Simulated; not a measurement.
Reactions of C4H3FS (`Fc1cccs1`).

Gas-phase electronic energies from the program, PBE0-D4/def2-TZVP geometries. CCSD(T)/CBS adds triple-zeta CCSD(T) − MP2 to the extrapolated MP2 energy (def2 sets, frozen cores). This one scheme is used for every species, atoms too. Functionals use def2-TZVPP. B3LYP here is the variant with VWN-RPA as its local correlation; programs differ in this. No spin–orbit coupling; open shells (•) take unrestricted orbitals. Spin–orbit coupling would lower the free atoms: a little for C, F, S. One conformer a species, not always the lowest.

| reaction | CCSD(T)/CBS(def2) (kcal/mol) |
| --- | --- |
| `Fc1cccs1` → 4 C• + F• + 3 H• + S• | 962.6 |
| `Fc1cccs1` + HCl → `Clc1cccs1` + H–F | -8.5 |
| `Fc1cccs1` → `C=C1C=C(F)S1` | 33.9 |
| `Fc1cccs1` + H₂O → `Oc1cccs1` + H–F | -4.3 |
| `Fc1cccs1` → `Fc1ccsc1` | ? |

Problem. Fill in the missing values. (An estimate is asked.)

Solution. Computed: `Fc1cccs1` → `Fc1ccsc1`: -3.7 kcal/mol.

Largest T1 diagnostic: 0.014, for `C=C1C=C(F)S1`.

Wall times of runs on species here: PBE0-D4/def2-TZVP vibrational analysis (7 runs), 0.8 s to 4.4 min each. They ran on 2 to 4 threads of various AMD EPYC and Arm Neoverse processors (where recorded), plus one NVIDIA H100 GPU for 2 of the runs. Some shared hosts and GPUs; development build.
